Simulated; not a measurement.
Ideal-gas functions of disiloxane (`[SiH3]O[SiH3]`) at 800 K and 1 bar, from a frequency run at PBE0-D4/def2-TZVP.

Molar mass 78.22 g/mol, point group C2v (symmetry number 2), electronic degeneracy 1, moments of inertia 14.342, 169.919, 172.454 u Å². Harmonic wavenumbers (cm⁻¹, unscaled): 20, 52, 90, 601, 708, 717, 746, 749, 952, 953, 954, 956, 959, 1010, 1137, 2218, 2220, 2225, 2228, 2243, 2247.

Use S(trans) = R[1.5 ln M + 2.5 ln T − 1.1517]; rotational temperatures θ = 24.2544 K / I; S(rot) = R[ln(√π/σ · √(T³/θAθBθC)) + 1.5]; for each mode x = 1.438777 ν̃/T, S = R[x/(eˣ − 1) − ln(1 − e⁻ˣ)] and H = RT x/(eˣ − 1); 1 cm⁻¹ = 0.0119627 kJ/mol; R = 8.31446 J/(mol·K).

Problem. By hand: the entropy, in J/(mol·K).

Solution. Translation 183.7. Rotation: θ = 1.6911, 0.1427, 0.1406 K, giving 108.9. Vibration, mode by mode: 35.96, 28.02, 23.46, 8.06, 6.85, 6.75, 6.47, 6.44, 4.79, 4.78, 4.78, 4.76, 4.74, 4.41, 3.68, 0.78, 0.78, 0.77, 0.77, 0.75, 0.75, in all 158.6. Electronic 0.0. Sum 451.2 J/(mol·K).

Problem. By hand: H − E and G − E in kJ/mol, counted from the electronic energy.

Solution. Zero-point energy ½ × 23985 × 0.0119627 = 143.5; thermal vibration 55.4; translation, rotation and pV give 4 RT = 26.6. H − E = 225.5 kJ/mol, and G − E = 225.5 − 800 × 451.2/1000 = -135.5 kJ/mol.

Vibration gives 35 % of the entropy, 87.4 J/(mol·K) of it from the modes under 150 cm⁻¹: soft modes count most, and the harmonic formula is weakest for them.

Wall-clock times of runs on this molecule (9 atoms): PBE0-D4/def2-TZVP relaxation, 6.5 s; PBE0-D4/def2-TZVP vibrational analysis, 40 s. They ran on 4 threads of Arm Neoverse V2. The hosts were shared, and the program was a development build.
